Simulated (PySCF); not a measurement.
Stepwise substitution at one centre (C Br-H). Gas-phase values, no solvent. Strings in code marks are SMILES.

The numbers are results of PBE-D3(BJ)/def2-TZVP // ωB97X-D3(BJ)/def2-TZVP (PySCF), not measurements. Excitations are Tamm–Dancoff values on a coarser integration grid. The basis has no diffuse functions, so Rydberg states are missing or too high.

```tsv
species	HOMO–LUMO gap (eV)	S1 excitation (TDA) (eV)	LUMO (eV)	S1 oscillator strength	dipole moment (D)
0 of 4 Br replaced by H (`BrC(Br)(Br)Br`)	3.60	3.73	-3.32	0.000	0.00
1 of 4 Br replaced by H (`BrC(Br)Br`)	4.14	4.31	-2.66	0.000	0.85
2 of 4 Br replaced by H (`BrCBr`)	4.99	5.25	-1.88	0.000	1.45
4 of 4 Br replaced by H (`C`)	10.35	–	–	–	0.00
```
